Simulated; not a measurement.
Mulliken charges of `C=C1C=C1S` from PBE/def2-TZVPP (PBE0-D4/def2-TZVP geometry).

```
atom   x (Å)   y (Å)   z (Å)  charge (e)
  C1   0.765   0.477  -1.386      -0.256
  C2   0.355  -0.182  -0.312      -0.013
  C3   0.339  -1.280   0.596      -0.117
  C4  -0.477  -0.271   0.853       0.006
  S5  -1.663   0.410   1.863      -0.064
  H6   0.355   1.448  -1.631       0.071
  H7   1.520   0.059  -2.039       0.080
  H8   0.713  -2.247   0.887       0.163
  H9  -1.818   1.539   1.153       0.129
```

Question: By hand: the dipole of these point charges (1 e Å = 4.8032 D).

Answer: Σ q r = (-0.108, -0.058, 0.189) e Å, of length 0.225 e Å = 1.08 D.

Question: How does the dipole of the full density compare? (Estimate.)

Answer: the program gave: (-0.168, -0.038, 0.253) e Å, 1.47 D; the point charges give 0.73 times that, at 9° from its direction.

Point charges leave out the atoms' own dipoles, such as those of lone pairs, and Mulliken's split depends on the basis, so the two needn't agree.

Wall times of runs on this molecule (9 atoms): PBE0-D4/def2-TZVPP single point, 4 s; PBE0-D4/def2-TZVP relaxation, 31 s; PBE0-D4/def2-TZVP vibrational analysis, 2.9 min. They ran on 2 threads of Arm Neoverse V1. The hosts were shared, so the times are rough. The program was a development build.
